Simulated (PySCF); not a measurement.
Isoxazole: full NMR table

```
Formula                               : C3H3NO
SMILES                                : c1cnoc1
InChI                                 : InChI=1S/C3H3NO/c1-2-4-5-3-1/h1-3H
Point group of the computed structure : Cs
Degrees of unsaturation               : 3
Carbon signals                        : 3
Proton signals                        : 3
```

Atoms are numbered as in `[cH:1]1[cH:2][n:3][o:4][cH:5]1` (H(Xn): hydrogen on atom n).

How the numbers were obtained: coordinates at the PBE0-D3(BJ)/def2-TZVP level, NMR shieldings at B97-2/pcSseg-2/GIAO, in PySCF (no solvent model, a single conformation, relativity neglected).

Referencing at the same level of theory: TMS for ¹H (σref 31.64), ¹³C (σref 185.38); ¹⁵N (σref 261.75) against NH3; ¹⁷O (σref 327.66) vs H2O.

```tsv
carbon	δC, type	δH (multiplicity)	HMBC from (2–3 bonds)	span of the C tensor (ppm)
C1	108.1, CH	6.44 (m)	H(C5), H(C2)	158
C2	154.8, CH	8.34 (m)	H(C5), H(C1)	211
C5	164.3, CH	8.56 (m)	H(C2), H(C1)	186
```

Other nuclei:
```json
{"atoms": "N3", "nucleus": "¹⁵N", "environment": "pyridine-type nitrogen of an azole", "δ (ppm)": "420.7", "σ (ppm)": "-158.9"}
{"atoms": "O4", "nucleus": "¹⁷O", "environment": "aromatic ring oxygen", "δ (ppm)": "409.9", "σ (ppm)": "-82.2"}
```

1. Carbon types of the structure: 3 × CH, which accounts for all hydrogens.
2. δC 164.3: aromatic CH next to the ring oxygen.
3. δC 154.8: aromatic CH next to a ring nitrogen; the adjacent pyridine-type nitrogen withdraws density from it.
4. δC 108.1: aromatic CH.
5. δH 8.56: hydrogen on an aromatic CH next to the ring oxygen; the ring current deshields protons in the ring plane.
6. δH 8.34: hydrogen on an aromatic CH next to a ring nitrogen; ring current plus the neighbouring ring nitrogen.

Shifts are as computed. Against solution values, carbons near 30 ppm lie about +3 ppm off and those near 130 ppm about +7 ppm. Of 1211 compounds with measured shifts, 218 miss one by over three times the rms of a fit or turn the order of signals round; such compounds aren't used in these exercises. Unscaled 17O shifts of doubly bonded oxygen tend to come out too high, by tens of ppm or more. Experimental scales use liquid or dissolved standards, which lie at an offset from isolated NH3 (liquid NH3: subtract about 20 ppm) and H2O (liquid H2O: subtract about 36 ppm). Unscaled 15N shifts of sp2 nitrogen come out 20 to 40 ppm too high even then. Multiplicities follow the n + 1 count of equivalent neighbours, as no J values were calculated; m marks all less simple cases, F and P coupling included.

Timing: the B97-2/pcSseg-2 NMR shielding run behind this (8 atoms in its input) took 13 s on one thread of Arm Neoverse V2, with a peak memory of 1 GiB. The host was shared with other jobs, which can slow a run.
